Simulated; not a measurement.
**Reading a saddle point**

A first-order saddle point of SiNH₆F, singlet, PBE0-D4/def2-TZVP, with one imaginary mode of 1037i cm⁻¹:

```json
{"atom": "Si1", "x (Å)": "-0.2754", "y (Å)": "-0.4261", "z (Å)": "0.1705"}
{"atom": "H2", "x (Å)": "1.2339", "y (Å)": "-1.1502", "z (Å)": "0.4426"}
{"atom": "H3", "x (Å)": "-0.5843", "y (Å)": "-1.5974", "z (Å)": "-0.7074"}
{"atom": "H4", "x (Å)": "-1.0871", "y (Å)": "-0.6243", "z (Å)": "1.3876"}
{"atom": "N5", "x (Å)": "-0.4678", "y (Å)": "0.8509", "z (Å)": "-0.9172"}
{"atom": "H6", "x (Å)": "1.3453", "y (Å)": "-0.3105", "z (Å)": "0.9242"}
{"atom": "F7", "x (Å)": "0.8809", "y (Å)": "0.7509", "z (Å)": "1.2537"}
{"atom": "H8", "x (Å)": "-0.8081", "y (Å)": "0.7020", "z (Å)": "-1.8500"}
{"atom": "H9", "x (Å)": "-0.2372", "y (Å)": "1.8048", "z (Å)": "-0.7039"}
```

Computed with an electronic-structure code (basis: def2-TZVPP and def2-QZVPP); correlated methods freeze the cores. Extrapolation: Hartree–Fock as exp(−7.88 √X), correlation as X^−2.97.

Task: Which contacts change along the imaginary mode, and what lies on either side? (A judgement: the text doesn't fix the answer.)

Result: Computed: The step is SiNH₅ ([NH2][SiH3]) + HF → SiNH₄F ([NH2][SiH2][F]) + H₂, with the molecules in contact on both sides. Shortening one way: Si1–F7, H2–H6; lengthening the same way: Si1–H2, H6–F7.
```tsv
pair	one side (Å)	saddle (Å)	other side (Å)
Si1–F7	3.31	1.97	1.61
H2–H6	1.70	0.97	0.75
Si1–H2	1.51	1.70	3.98
H6–F7	0.93	1.20	2.72
```

Task: Which side is lower, and how far does the saddle lie above each? (Judge from chemistry; the value comes from the calculation.)

Result: Computed: The side with Si1–F7, H2–H6 short is lower by 129.0 kJ/mol; the saddle lies 247.6 kJ/mol above it and 118.5 kJ/mol above the other (CCSD(T) at an estimated basis limit (MP2 extrapolated from triple and quadruple zeta, plus CCSD(T) − MP2 in triple zeta); electronic energies).

The T1 diagnostic stays at or below 0.013.

Labels in which every atom is bracketed show which atoms are joined, not bond orders.

For scale, one of the runs: CCSD(T)/def2-TZVPP, 188 basis functions, launched by `dft run in.yaml --threads 2 --pin off --events-out ev --progress --plain --max-ram 4352MiB`. Hardware: 2 CPU threads of an Arm Neoverse V1, shared host. Wall time 49 s; peak host memory 2 GiB.
